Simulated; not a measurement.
Geometry (Å), basis def2-TZVPD:
```xyz
8

C     -0.02722     0.72896    -0.47629
O      0.13852    -0.00100     0.85340
C     -0.01984    -0.72729    -0.47919
H      0.87973     1.27783    -0.68924
H     -0.96434     1.26588    -0.54529
H     -0.95146    -1.27341    -0.55035
H      0.89263    -1.26608    -0.69432
H     -0.68239    -0.00622     1.38489
```

Output of a run of the program:

```
Functional definition: SVWN5
integrals: 0.05 GiB planned
787 factors; their error is unknown
mean field: 0.51 GiB planned
mean field evaluation 1: about -4145.4835 eV, gradient 8.5e1 eV
mean field evaluation 2: about -4117.4807 eV, gradient 1.5e2 eV
mean field evaluation 4: about -4159.4191 eV, gradient 1.4e1 eV
mean field evaluation 8: about -4159.7515 eV, gradient 6.1e-1 eV
mean field evaluation 16: about -4159.7520 eV, gradient 1.8e-5 eV
mean field -4159.75202206 eV, -152.8680672294 hartree, gradient 1.1e-5 eV, S^2 0.000000; 0 other end points of the search recorded, 0 dependent functions left out
the calculation of the forces begins
reference -4159.75205793 eV, -152.8680685479 hartree; 12, 12 occupied and 147, 147 virtual orbitals, 787 factors
Total energy: -4159.75205793 eV, -152.8680685479 hartree
Atom 0 at    -0.027223     0.728956    -0.476290 Å, force     0.021216    -0.707895     0.553597 eV/Å
Atom 1 at     0.138523    -0.001000     0.853402 Å, force     0.496693     0.004791    -1.138780 eV/Å
Atom 2 at    -0.019838    -0.727289    -0.479195 Å, force     0.014047     0.705859     0.556417 eV/Å
Atom 3 at     0.879733     1.277826    -0.689244 Å, force     0.398963     0.206490    -0.083699 eV/Å
Atom 4 at    -0.964336     1.265879    -0.545286 Å, force    -0.399172     0.201933    -0.027395 eV/Å
Atom 5 at    -0.951458    -1.273409    -0.550351 Å, force    -0.397104    -0.205860    -0.028209 eV/Å
Atom 6 at     0.892634    -1.266077    -0.694319 Å, force     0.401035    -0.202097    -0.084514 eV/Å
Atom 7 at    -0.682395    -0.006223     1.384893 Å, force    -0.535677    -0.003220     0.252583 eV/Å
Dipole moment:    -0.312977    -0.001547    -0.020001 e Å
```

Question: Write an input that produces this run.

Answer: Several could match; the one computed here: 
Input:
```yaml
crystal:
  periodic: [false, false, false]
  atoms:
    - {symbol: C, position_ang: [-0.02722303, 0.72895618, -0.47628978]}
    - {symbol: O, position_ang: [0.13852339, -0.00099985, 0.85340177]}
    - {symbol: C, position_ang: [-0.01983785, -0.72728886, -0.47919468]}
    - {symbol: H, position_ang: [0.87973300, 1.27782555, -0.68924446]}
    - {symbol: H, position_ang: [-0.96433607, 1.26587880, -0.54528572]}
    - {symbol: H, position_ang: [-0.95145835, -1.27340898, -0.55035106]}
    - {symbol: H, position_ang: [0.89263413, -1.26607727, -0.69431901]}
    - {symbol: H, position_ang: [-0.68239453, -0.00622326, 1.38489285]}
basis:
  gaussian:
    orbitals: def2-TZVPD
hamiltonian:
  xc: {name: SVWN5}
total_charge: 1
output: {forces: true}
```
